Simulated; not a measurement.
Two structures, one formula

Two relaxed structures of CH2OS2, singlet (PBE0-D4/def2-TZVP; forces vanish, vibrations not checked).

A:

```xyz
6
angstrom
O -0.4469 -1.6169 -0.0741
C -0.2777 -0.4381 -0.0079
S 1.3104 0.3608 -0.0779
S -1.6452 0.6788 0.1739
H 1.9818 -0.7957 -0.2081
H -0.9224 1.8111 0.1942
```

B:

O1  (-0.545, -1.456, -0.227)
C2  (-0.231, -0.171, -0.083)
S3  (1.281, 0.421, -0.200)
S4  (-1.693, 0.723, 0.242)
H5  (0.282, -1.927, -0.406)
H6  (-1.069, 1.905, 0.330)
(Å)

Program: an electronic-structure code. Basis: def2-TZVPP. Cores are frozen in the correlated methods. B3LYP uses VWN-RPA correlation.

(1) Which structure is lower at CCSD(T), and by how much? (Judge from chemistry; the value comes from the calculation.)

T1 diagnostic: at most 0.017.

## Answers

(1) The calculation gives: A, by 3.50 kcal/mol (electronic energy, against the other). By their contacts, A is CH₂OS₂ ([O][C]([SH])[SH]) and B is CH₂OS₂ ([OH][C]([S])[SH]).

All methods give the same order:

```tsv
method	E(B) − E(A) (kcal/mol)
PBE-D4	4.49
r2SCAN-D4	4.16
PBE0-D4	3.38
B3LYP-D4	4.38
wB97M-V	3.21
HF	4.45
MP2	2.50
CCSD	3.70
CCSD(T)	3.50
```

Labels in which every atom is bracketed show which atoms are joined, not bond orders.

For scale, one of the runs: CCSD(T)/def2-TZVPP, 174 basis functions, launched by `dft run in.yaml --threads 2 --pin off --events-out ev --progress --plain --max-ram 4352MiB`. Hardware: 2 CPU threads of an Arm Neoverse V1, shared host. Wall time 49 s; peak host memory 1.5 GiB.
